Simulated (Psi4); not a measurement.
**NSF3 (thiazyl trifluoride) at r2SCAN/pcseg-1 (sweep point 2)**

Aim: the vertical ionisation energy of NSF3 (thiazyl trifluoride) at r2SCAN/pcseg-1 (sweep point 2), from 2 runs. 

Program for the calculation: Psi4 1.11.

### Step 1. The molecule

NSF3: 5 atoms, total charge 0, spin state singlet. SMILES: `N#S(F)(F)F`. The coordinates come from a PBE0-D4/def2-TZVP relaxation.

Bond lengths: N1–S2 1.409 Å, S2–F3 1.555 Å, S2–F4 1.555 Å, S2–F5 1.555 Å. Angles: N1–S2–F3 122.6°, N1–S2–F4 122.6°, N1–S2–F5 122.6°, F3–S2–F4 93.7°, F3–S2–F5 93.7°, F4–S2–F5 93.7°.

### Step 2. A single-point energy at r2SCAN/pcseg-1 (sweep point 2)

f3ns.in reads:

```
memory 1600 MB

molecule {
  0 1
  N     -0.349630    -0.004150     1.591380
  S     -0.047340    -0.000560     0.215490
  F      1.023370    -0.939300    -0.408980
  F     -1.108620    -0.317610    -0.875740
  F      0.482210     1.261610    -0.522150
  symmetry c1
}

set basis pcseg-1
set reference rks
set puream true
set scf_type pk
set dft_radial_points 99
set dft_spherical_points 590

e_tot, wfn = energy('r2scan', return_wfn=True)
print_variables()
```

Started as:

```
psi4 -n 1 f3ns.in f3ns.out
```

f3ns.out:

```text
[...]
  Running in c1 symmetry.
[...]
  Nuclear repulsion =  284.226728899419811
[...]
  Multiplicity = 1
[...]
  Nalpha       = 25
  Nbeta        = 25
[...]
    Number of basis functions: 74
[...]
   @RKS iter   1:  -751.63777772579772    8.18573e-01   1.31412e-02 ADIIS/DIIS
[...]
   @RKS iter   9:  -752.04562569127631   -4.04822e-08   3.92187e-07 DIIS
[...]
    Orbital Energies [Eh]
    ---------------------
    Doubly Occupied:
       1A    -88.844444     2A    -24.574377     3A    -24.574310
       4A    -24.574306     5A    -14.194993     6A     -8.134163
       7A     -6.083237     8A     -6.083237     9A     -6.082146
      10A     -1.346680    11A     -1.261222    12A     -1.261219
      13A     -0.953606    14A     -0.721326    15A     -0.619418
      16A     -0.619417    17A     -0.527688    18A     -0.506041
      19A     -0.506040    20A     -0.459845    21A     -0.459844
      22A     -0.443143    23A     -0.379716    24A     -0.319243
      25A     -0.319242
[...]
  @RKS Final Energy:  -752.04562569127631
   => Energetics <=
    Nuclear Repulsion Energy =            284.2267288994198111
    One-Electron Energy =               -1603.9565190032471946
    Two-Electron Energy =                 631.5462791343038589
    DFT Exchange-Correlation Energy =     -63.8621147217528602
    Empirical Dispersion Energy =           0.0000000000000000
    VV10 Nonlocal Energy =                  0.0000000000000000
    Total Energy =                       -752.0456256912763138
[...]
 Multipole Moments:
 ------------------------------------------------------------------------------------
     Multipole            Electronic (a.u.)      Nuclear  (a.u.)        Total (a.u.)
 ------------------------------------------------------------------------------------
 L = 1.  Multiply by 2.5417464519 to convert [e a0] to [Debye]
 Dipole X            :          0.4980372           -0.3438495            0.1541877
 Dipole Y            :          0.0059181           -0.0040747            0.0018434
 Dipole Z            :         -2.2669290            1.5651108           -0.7018182
 Magnitude           :                                                    0.7185583
[...]
```

Wall time 21 s (1 thread of Intel Xeon at 2.70GHz, shared host); peak memory 0.92 GiB.

### Step 3. The doublet cation, same level

job.in reads:

```
memory 1.6 GB

molecule {
  1 2
  N     -0.349630    -0.004150     1.591380
  S     -0.047340    -0.000560     0.215490
  F      1.023370    -0.939300    -0.408980
  F     -1.108620    -0.317610    -0.875740
  F      0.482210     1.261610    -0.522150
  symmetry c1
}

set {
  basis pcseg-1
  reference uks
  puream true
  scf_type pk
  dft_radial_points 99
  dft_spherical_points 590
  maxiter 100
}

result = energy("r2scan")
```

Started as:

```
psi4 -n 1 job.in job.out
```

job.out:

```text
[...]
  Running in c1 symmetry.
[...]
  Nuclear repulsion =  284.226728899419811
[...]
  Multiplicity = 2
[...]
  Nalpha       = 25
  Nbeta        = 24
[...]
    Number of basis functions: 74
[...]
   @UKS iter   1:  -751.33152905263705    1.12482e+00   1.00578e-02 ADIIS/DIIS
[...]
   @UKS iter  12:  -751.58828601395840   -8.31267e-09   5.68288e-07 DIIS
[...]
   @S^2 Observed:                7.537215221E-01
[...]
    Orbital Energies [Eh]
    ---------------------
    Alpha Occupied:
       1A    -89.171102     2A    -24.866545     3A    -24.863632
       4A    -24.844844     5A    -14.567667     6A     -8.459942
       7A     -6.411780     8A     -6.408652     9A     -6.407499
      10A     -1.627366    11A     -1.542622    12A     -1.530082
      13A     -1.323969    14A     -1.003236    15A     -0.906231
      16A     -0.891846    17A     -0.807753    18A     -0.775162
      19A     -0.773331    20A     -0.739374    21A     -0.724449
      22A     -0.709049    23A     -0.705177    24A     -0.685293
      25A     -0.643297
    Alpha Virtual:
[...]
  @UKS Final Energy:  -751.58828601395840
   => Energetics <=
    Nuclear Repulsion Energy =            284.2267288994198111
    One-Electron Energy =               -1589.0891448919960567
    Two-Electron Energy =                 616.7250107619504433
    DFT Exchange-Correlation Energy =     -63.4508807833326216
    Empirical Dispersion Energy =           0.0000000000000000
    VV10 Nonlocal Energy =                  0.0000000000000000
    Total Energy =                       -751.5882860139583954
[...]
 Multipole Moments:
 ------------------------------------------------------------------------------------
     Multipole            Electronic (a.u.)      Nuclear  (a.u.)        Total (a.u.)
 ------------------------------------------------------------------------------------
 L = 1.  Multiply by 2.5417464519 to convert [e a0] to [Debye]
 Dipole X            :          0.2377242           -0.3438495           -0.1061253
 Dipole Y            :         -0.0423350           -0.0040747           -0.0464097
 Dipole Z            :         -1.1783259            1.5651108            0.3867849
 Magnitude           :                                                    0.4037561
[...]
```

Run time: 40 s. Hardware: 1 thread of Intel Xeon at 2.70GHz, shared host; peak memory 0.92 GiB.

### Step 4. Outcome

At r2SCAN/pcseg-1 (sweep point 2):

| quantity | value |
| --- | --- |
| singlet NSF3: total energy | -752.04563 Eh |
| singlet NSF3: dipole moment | 1.83 D |
| singlet NSF3: HOMO energy | -8.69 eV |
| singlet NSF3: LUMO energy | -2.17 eV |
| singlet NSF3: HOMO–LUMO gap | 6.51 eV |
| doublet cation: total energy | -751.58829 Eh |
| doublet cation: HOMO energy (highest over α and β) | -17.14 eV |
| doublet cation: LUMO energy (lowest over α and β) | -16.04 eV |
| doublet cation: ⟨S²⟩ | 0.754 |
| vertical ionisation energy (to the doublet cation) | 12.445 eV |

What this shows: Removing an electron at fixed nuclei costs 12.44 eV (1201 kJ/mol). −ε(HOMO) before ionisation, 8.69 eV, is 3.76 eV below this ionisation energy.
